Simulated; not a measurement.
The input, for the program:

```yaml
crystal:
  periodic: [false, false, false]
  atoms:
    - {symbol: Ga, position_ang: [0.000000, 0.000000, 0.000000]}
    - {symbol: Li, position_ang: [0.000000, 0.000000, 5.075000]}
basis:
  gaussian: {orbitals: cc-pVDZ}
total_charge: -1
magnetization: {spin_polarized: false, initial_magnetization: 1}
correlation: {active_space: {window: {electrons: 2, orbitals: 200}}}
```

```sh
$ dft run in.yaml --threads 1 --pin off --events-out ev --progress --plain --max-ram 2393MiB
```

Problem. What does the program do with this input?

Solution. Stopped by an error. The input was made wrong on purpose (impossible active window), so the run isn't a sound calculation of what was asked.
```
454 factors; integrals over basis functions are off by at most 2.9e-4 eV
mean field evaluation 1: about -52528.7945 eV, gradient 1.1e1 eV
mean field evaluation 2: about -52528.9665 eV, gradient 1.1e1 eV
mean field evaluation 4: about -52533.2130 eV, gradient 8.4e0 eV
mean field evaluation 8: about -52534.6633 eV, gradient 1.0e0 eV
mean field evaluation 16: about -52534.6930 eV, gradient 2.9e-6 eV
mean field evaluation 32: about -52534.6927 eV, gradient 1.4e-1 eV
mean field evaluation 64: about -52534.2000 eV, gradient 2.9e-4 eV
mean field evaluation 96: about -52532.5176 eV, gradient 3.0e0 eV
mean field evaluation 128: about -52534.1939 eV, gradient 5.8e-1 eV
mean field evaluation 160: about -52531.5885 eV, gradient 3.6e0 eV
mean field evaluation 192: about -52534.3717 eV, gradient 6.1e-3 eV
mean field evaluation 224: about -52532.9388 eV, gradient 6.0e-2 eV
mean field evaluation 256: about -52532.9452 eV, gradient 1.3e-1 eV
mean field evaluation 288: about -52532.9402 eV, gradient 4.2e-2 eV
mean field evaluation 320: about -52532.9406 eV, gradient 4.5e-2 eV
mean field -52534.69299192 eV, -1930.6143581593 hartree, gradient 4.3e-6 eV, S^2 0.750000; 13 other end points of the search recorded, 0 dependent functions left out
reference -52534.69299192 eV, -1930.6143581593 hartree; 18, 17 occupied and 23, 24 virtual orbitals, 454 factors
Error: 2 electrons in 200 orbitals form no window around the highest filled level of the reference
```

Timing: the run behind this (2 atoms in its input) lasted 3.6 s of wall time on one thread of Arm Neoverse V2. The host was shared with other jobs. The program was a development build.
